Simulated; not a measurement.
The input, for the program:

```yaml
crystal:
  periodic: [false, false, false]
  atoms:
    - {symbol: Co, position_ang: [0.000000, 0.000000, 0.000000]}
    - {symbol: F, position_ang: [0.000000, 0.000000, 1.775600]}
basis:
  gaussian: {orbitals: STO-3G}
total_charge: 1
magnetization: {spin_polarized: false, initial_magnetization: 5}
correlation: {method: fic_mrcisd_q_relaxed, electrons: all, active_space: {window: {electrons: 11, orbitals: 8}}}
scf: {lower_state_search: full}
```

```sh
$ dft run in.yaml --threads 1 --pin off --events-out ev --progress --plain --max-ram 2393MiB
```

Log:

```
221 factors; integrals over basis functions are off by at most 6.3e-4 eV
mean field evaluation 1: about -39833.4132 eV, gradient 4.3e1 eV
mean field evaluation 2: about -39833.4771 eV, gradient 4.3e1 eV
mean field evaluation 4: about -39841.8454 eV, gradient 1.9e1 eV
mean field evaluation 8: about -39844.8292 eV, gradient 3.6e0 eV
mean field evaluation 16: about -39844.8921 eV, gradient 7.9e-3 eV
mean field evaluation 32: about -39845.0951 eV, gradient 1.5e-3 eV
mean field evaluation 64: about -39845.0912 eV, gradient 6.9e-3 eV
mean field evaluation 96: about -39845.0906 eV, gradient 2.9e-2 eV
mean field evaluation 128: about -39844.6266 eV, gradient 6.9e0 eV
mean field evaluation 160: about -39845.0907 eV, gradient 5.8e-2 eV
...
contracted CI cycle   6: correlation -2.64125319 eV, -0.0970642643 hartree, residual 3.04e-1 eV
contracted CI cycle   7: correlation -2.64314254 eV, -0.0971336969 hartree, residual 2.03e-1 eV
contracted CI cycle   8: correlation -2.64423296 eV, -0.0971737689 hartree, residual 1.35e-1 eV
contracted CI cycle   9: correlation -2.64468765 eV, -0.0971904786 hartree, residual 8.16e-2 eV
contracted CI cycle  10: correlation -2.64479850 eV, -0.0971945523 hartree, residual 3.55e-2 eV
contracted CI cycle  11: correlation -2.64481754 eV, -0.0971952518 hartree, residual 1.26e-2 eV
contracted CI cycle  12: correlation -2.64481990 eV, -0.0971953388 hartree, residual 5.07e-3 eV
contracted CI cycle  13: correlation -2.64482047 eV, -0.0971953597 hartree, residual 2.98e-3 eV
contracted CI cycle  14: correlation -2.64482067 eV, -0.0971953671 hartree, residual 1.87e-3 eV
contracted CI cycle  15: correlation -2.64482074 eV, -0.0971953694 hartree, residual 9.48e-4 eV
state -39845.10366498 eV, -1464.2805517066 hartree; corrected -39848.06366526 eV, -1464.3893297105 hartree
Total energy: -39848.06366526 eV, -1464.3893297105 hartree
```

Natural occupations: 1.9995 1.9995 1.9989 1.0011 1.0005 1.0005 1.0000 1.0000.

Ran on 1 thread of Arm Neoverse V2, shared host: 5.5 s wall, 0.21 GiB peak host memory.
